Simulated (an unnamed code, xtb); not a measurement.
## Two isomers of C3H5ClO

Structure a is `C=C(Cl)CO`, a singlet and structure b is `C=C(Cl)OC`, a singlet. Both are isolated molecules in the gas phase, relaxed with r2SCAN-D4/def2-SVP; each stands in its lowest conformer found.

a (Å):

```yaml
atoms:
  - { symbol: C, position_ang: [-0.3540, -1.1343, -1.6268] }
  - { symbol: C, position_ang: [-0.0037, -0.6500, -0.4333] }
  - { symbol: C, position_ang: [-0.3893, -1.2363, 0.9018] }
  - { symbol: Cl, position_ang: [1.0036, 0.7715, -0.2769] }
  - { symbol: O, position_ang: [-1.3005, -2.2956, 0.7983] }
  - { symbol: H, position_ang: [-0.0393, -0.6600, -2.5578] }
  - { symbol: H, position_ang: [-0.9579, -2.0443, -1.6612] }
  - { symbol: H, position_ang: [-0.7521, -0.4132, 1.5521] }
  - { symbol: H, position_ang: [0.5195, -1.6318, 1.3887] }
  - { symbol: H, position_ang: [-2.1354, -1.9277, 0.4777] }
```

b (Å):

```yaml
atoms:
  - { symbol: C, position_ang: [1.6739, -0.2376, 0.7141] }
  - { symbol: C, position_ang: [0.7246, 0.1590, -0.1492] }
  - { symbol: C, position_ang: [-0.9434, -1.2853, 0.6442] }
  - { symbol: Cl, position_ang: [1.0304, 1.3901, -1.3370] }
  - { symbol: O, position_ang: [-0.5374, -0.2737, -0.2615] }
  - { symbol: H, position_ang: [2.6619, 0.2181, 0.6758] }
  - { symbol: H, position_ang: [1.4778, -1.0104, 1.4578] }
  - { symbol: H, position_ang: [-1.9899, -1.5091, 0.4052] }
  - { symbol: H, position_ang: [-0.8658, -0.9346, 1.6880] }
  - { symbol: H, position_ang: [-0.3298, -2.1946, 0.5208] }
```

Runs give these differences E(b) − E(a): GFN2-xTB −0.165 eV; HF/STO-3G −0.248 eV (at GFN2-xTB geometries); r2SCAN-D4/def2-SVP//GFN2-xTB +0.165 eV.

Task: Estimate which is lower in electronic energy at CCSD(T)/def2-SVP + ΔMP2/def2-TZVPP, and by roughly how much.

Result: The CCSD(T)/def2-SVP + ΔMP2/def2-TZVPP calculation puts structure a lower, by 0.306 eV.

How the difference moves with the method:

```tsv
level	geometry	E(b) − E(a) (eV)	departure from the last row (eV)	job, with rough time for the two
GFN2-xTB	GFN2-xTB	−0.165	−0.471	optimisation
HF/STO-3G	GFN2-xTB	−0.248	−0.553	single point, 0.52 s
r2SCAN-D4/def2-SVP//GFN2-xTB	GFN2-xTB	+0.165	−0.141	single point, 2.9 s
r2SCAN-D4/def2-SVP	r2SCAN-D4/def2-SVP	+0.166	−0.140	optimisation, 37 s
HF/def2-SVP	r2SCAN-D4/def2-SVP	+0.279	−0.027	part of the CCSD(T) run
MP2/def2-SVP	r2SCAN-D4/def2-SVP	+0.271	−0.034	part of the CCSD(T) run
CCSD(T)/def2-SVP	r2SCAN-D4/def2-SVP	+0.272	−0.034	single point
CCSD(T)/def2-SVP + ΔMP2/def2-TZVPP	r2SCAN-D4/def2-SVP	+0.306		single point, 28 s
```

As drawn, b has 1 C–O, 1 C–H in place of 1 C–C, 1 O–H.

GFN2-xTB, HF/STO-3G put the two in the other order. The largest departure from CCSD(T)/def2-SVP + ΔMP2/def2-TZVPP is that of HF/STO-3G, 0.553 eV. The last row adds to CCSD(T) the change of the MP2 difference between the two basis sets, here +0.034 eV.

With harmonic frequencies from r2SCAN-D4/def2-SVP (ideal gas, rigid rotor, one conformer each, 298.15 K, 1 atm): the zero-point term adds −0.008 eV; ΔH is +0.296 and ΔG +0.299 eV.

The correlated steps freeze 9 core orbitals. Mirror images aren't counted in ΔG. Run with the unnamed code, xtb 6.7.1; the last row on 2 threads of Intel(R) Xeon(R) Processor @ 2.70GHz on a shared host.
